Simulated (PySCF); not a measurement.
# CHS (thioformyl radical): U-revPBE/cc-pVTZ

What is the energy change on altering one bond length of CHS (thioformyl radical) at U-revPBE/cc-pVTZ? The job is set up through a Python script.

The results are computed with PySCF 2.14.0.

2 further runs of the same task are left out: 2 set aside as unsound or not needed. Runs told in other sessions of the task aren't counted.

## 1. The structure to begin with

CHS: 3 atoms, total charge 0, spin state doublet. As SMILES, `[CH]=S`. Geometry: relaxed at GFN2-xTB.

Bond lengths: C1–S2 1.564 Å, C1–H3 1.076 Å. Angles: S2–C1–H3 129.0°.

## 2. A single-point energy at U-revPBE/cc-pVTZ

The input, job.py:

```python
# [CH]=S
from pyscf import gto, dft

mol = gto.Mole()
mol.atom = '''
C     -0.307137     0.697838    -0.086738
S      2.137696    -0.440911     1.123367
H     -1.830559    -0.256927    -1.036628
'''
mol.unit = 'bohr'
mol.verbose = 3
mol.basis = 'cc-pvtz'
mol.charge = 0
mol.max_memory = 1860
mol.spin = 1
mol.build()

calc0 = dft.UKS(mol)
calc0.xc = 'revpbe'
calc0.conv_tol = 1e-10
calc0.grids.level = 5
calc0.kernel()
if not calc0.converged:
    calc0 = calc0.newton().run(calc0.mo_coeff, calc0.mo_occ)

energy = calc0.e_tot
print('Final energy', energy)
```

Command:

```console
$ OMP_NUM_THREADS=1 python job.py
```

Log:

```text
converged SCF energy = -436.758679158243  <S^2> = 0.75406097  2S+1 = 2.0040569
Final energy -436.7586791582434
```

Run time: 4.5 s. Hardware: 1 thread of AMD EPYC 9R45 (Zen 5), shared host; peak memory 0.38 GiB.

## 3. The distorted shape, same level

The input, calc.py:

```python
from pyscf import gto, dft

mol = gto.M(
    atom='''
C     -2.262992     1.608832    -1.054817
S      2.137696    -0.440911     1.123367
H     -3.786414     0.654066    -2.004707
''',
    max_memory=1860,
    unit='bohr',
    spin=1,
    basis='cc-pvtz',
    verbose=3,
)

mf = dft.UKS(mol)
mf.xc = 'revpbe'
mf.conv_tol = 1e-10
mf.grids.level = 5
mf.kernel()
if not mf.converged:
    mf = mf.newton().run(mf.mo_coeff, mf.mo_occ)

e_final = mf.e_tot
print('Final energy', e_final)
```

Command:

```console
$ OMP_NUM_THREADS=1 python calc.py
```

Log:

```text
WARN: HOMO -0.114055544716676 >= LUMO -0.116418220904636

converged SCF energy = -436.551896527323  <S^2> = 1.5889667  2S+1 = 2.7121701
Final energy -436.5518965273227
```

It took 11 s on 1 thread of AMD EPYC 9R45 (Zen 5), shared host; peak memory 0.38 GiB.

## 4. Outcome

At U-revPBE/cc-pVTZ:

| quantity | value |
| --- | --- |
| first shape: total energy | -436.75868 Eh |
| first shape: dipole moment | 0.98 D |
| first shape: HOMO energy (highest over α and β) | -4.70 eV |
| first shape: LUMO energy (lowest over α and β) | -3.45 eV |
| first shape: ⟨S²⟩ | 0.754 |
| distorted shape: total energy | -436.55190 Eh |
| distorted shape: dipole moment | 1.55 D |
| distorted shape: HOMO energy (highest over α and β) | -6.35 eV |
| distorted shape: LUMO energy (lowest over α and β) | -5.70 eV |
| distorted shape: ⟨S²⟩ | 1.589 |
| energy change with the C1–S2 bond stretched from 1.564 to 2.816 Å | 5.627 eV |

With the C1–S2 bond stretched from 1.564 to 2.816 Å the energy rises by 5.63 eV (130 kcal/mol). The first shape isn't relaxed at this level, so the change isn't measured from a minimum. ⟨S²⟩ (distorted shape) is 1.59 where a pure doublet has 0.75: the reference is spin-contaminated. Mulliken charges (distorted shape) run from -0.10 on C1 to +0.13 on H3.
